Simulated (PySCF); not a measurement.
# Nuclear quadrupole coupling in `N#CC1CC1`

Compound: C4H5N.
Numbering: `[N:1]#[C:2][CH:3]1[CH2:4][CH2:5]1` (hydrogens: H6 on C3; H7, H8 on C4; H9, H10 on C5)

Cartesian coordinates in Å at the PBE0-D3(BJ)/def2-SVP level; atoms count from 1:
```xyz
10
C4H5N angstrom
N      2.8098   -0.3133   -0.1403
C      1.7029   -0.2018    0.1837
C      0.3261   -0.0624    0.5750
C     -0.7595   -0.6616   -0.2897
C     -0.5953    0.8176   -0.2376
H      0.1732   -0.0840    1.6583
H     -0.4432   -1.1859   -1.1942
H     -1.6029   -1.1185    0.2330
H     -0.1647    1.3217   -1.1057
H     -1.3218    1.4115    0.3218
```

Field gradients from the B3LYP/pcJ-1 density (PySCF, non-relativistic), principal values in atomic units, ordered |Vxx| ≤ |Vyy| ≤ |Vzz|:

| atom | Vxx | Vyy | Vzz |
| --- | --- | --- | --- |
| N1 | 0.3749 | 0.5458 | -0.9207 |

Q: Find the asymmetry η = (Vxx − Vyy)/Vzz and the couplings χ = eQV/h (234.96 MHz × Q in barn × V in au), with Q(14N) = 0.02044 b.

A: 
```json
{"atom": "N1", "environment": "nitrile nitrogen", "nucleus": "14N", "η": "0.19", "χzz (MHz)": "-4.422", "χxx (MHz)": "1.801", "χyy (MHz)": "2.621"}
```

The tensor is traceless: Vxx + Vyy + Vzz = 0.

Q: What is Vzz at N1 in SI units (1 au = 9.71736 × 10²¹ V/m²)?

A: -0.9207 au = -8.946 × 10²¹ V/m².

Q: And the gradient at the other heavy atoms, for which no coupling is worked out here?

A: 
```json
{"atom": "C2", "environment": "nitrile carbon", "Vzz (au)": "-0.362", "η": "0.05"}
{"atom": "C3", "environment": "sp3 carbon next to a nitrile", "Vzz (au)": "0.247", "η": "0.87"}
{"atom": "C4", "environment": "three-membered-ring carbon", "Vzz (au)": "0.197", "η": "0.12"}
{"atom": "C5", "environment": "three-membered-ring carbon", "Vzz (au)": "0.196", "η": "0.12"}
```

Q: What couplings would deuterons (Q(2H) = 0.00286 b) have in place of the hydrogens, at this geometry?

A: 
```csv
atom,bonded to,bond length (Å),Vzz (au),η,χzz (kHz)
H6,C3,1.094,0.2867,0.12,193
H7,C4,1.092,0.2907,0.08,195
H8,C4,1.092,0.2930,0.08,197
H9,C5,1.092,0.2907,0.08,195
H10,C5,1.092,0.2930,0.08,197
```

Isolated species at its PBE0-D3(BJ)/def2-SVP geometry, gas phase. With a basis this small, the couplings can be 20 % off.

These values come from a run that also computed spin–spin couplings. Time: 9.4 s; peak memory 0.74 GiB. Hardware: one thread, AMD EPYC 9R45 (x86_64), on a shared host.
